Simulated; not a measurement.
## Match the barriers

Saddle point of C₂H₅F₂, doublet (CH₂F ([CH2][F]) + CH₃F ([CH3][F]) → CH₂F ([CH2][F]) + CH₃F ([CH3][F]); bonds formed: H1–C4; bonds broken: H1–C2), PBE0-D4/def2-TZVP structure:

H1  (0.024, 0.007, 0.046)
C2  (-0.030, -1.328, 0.237)
F3  (0.956, -1.858, -0.532)
C4  (0.046, 1.332, -0.208)
F5  (-1.202, 1.790, 0.073)
H6  (0.161, -1.502, 1.297)
H7  (-1.015, -1.644, -0.110)
H8  (0.786, 1.769, 0.465)
H9  (0.274, 1.434, -1.269)
(Å)

Basis: def2-TZVPP, with def2-QZVPP for the basis limit; cores frozen in the correlated methods; orbitals are unrestricted. Extrapolation: Hartree–Fock as exp(−7.88 √X), correlation as X^−2.97. Four methods, as single points on the PBE0-D4 structures, gave these electronic barriers from the start structure: 13.26, 15.56, 22.09, 31.64 kcal/mol.

(1) The methods were, in alphabetical order, BLYP-D4, HF, MP2, PBE0-D4. Which gave which? (A judgement: the text doesn't fix the answer.)

No T1 diagnostic of these runs exceeds 0.015. ⟨S²⟩ of the unrestricted Hartree–Fock references: 0.76 to 0.79 (a pure state has 0.75).

Answers

(1) The calculation gives: BLYP-D4 13.26; PBE0-D4 15.56; MP2 22.09; HF 31.64 kcal/mol. For comparison, CCSD(T) at an estimated basis limit (MP2 extrapolated from triple and quadruple zeta, plus CCSD(T) − MP2 in triple zeta) gives 20.32 kcal/mol.

Labels in which every atom is bracketed show which atoms are joined, not bond orders.

For scale, one of the runs: CCSD(T)/def2-TZVPP, 194 basis functions, launched by `dft run in.yaml --threads 4 --pin off --events-out ev --progress --plain --max-ram 9574MiB`. Time: 3 min of wall clock on 4 CPU threads of a Oxide Virtual Turin-like; the host was shared. Peak host memory: 6.6 GiB.
